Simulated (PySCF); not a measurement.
Gas-phase reaction: 2 C₂H₆ + 2 CO = 2 HCHO (formaldehyde) + C₄H₈ (1-butene)

Energies from PySCF, thermal terms from the rigid-rotor harmonic-oscillator model, ideal gas at 1 bar. 'Table' is the NASA 1993 thermochemical table (part measured, part estimated). † marks an energy on the PBE0/def2-TZVP geometry and frequencies; other levels use their own. 6-31G* has spherical d functions here. All species are closed-shell singlets. B3LYP is the form with VWN-RPA correlation.

```json
[
 {"level": "table", "ΔH°(298 K), kJ": "171.1"},
 {"level": "B3LYP/def2-TZVP†", "ΔH°(298 K), kJ": "___"},
 {"level": "BLYP/def2-TZVP†", "ΔH°(298 K), kJ": "___"},
 {"level": "HF/6-31G*", "ΔH°(298 K), kJ": "257.0"},
 {"level": "PBE/def2-SVP", "ΔH°(298 K), kJ": "___"},
 {"level": "LDA/def2-TZVP†", "ΔH°(298 K), kJ": "60.1"},
 {"level": "ωB97M-V/def2-TZVP†", "ΔH°(298 K), kJ": "177.8"}
]
```

**Question.** Complete the blanks.

**Answer.** 
- B3LYP/def2-TZVP†, ΔH°(298 K), kJ: 158.5
- BLYP/def2-TZVP†, ΔH°(298 K), kJ: 155.7
- PBE/def2-SVP, ΔH°(298 K), kJ: 106.6
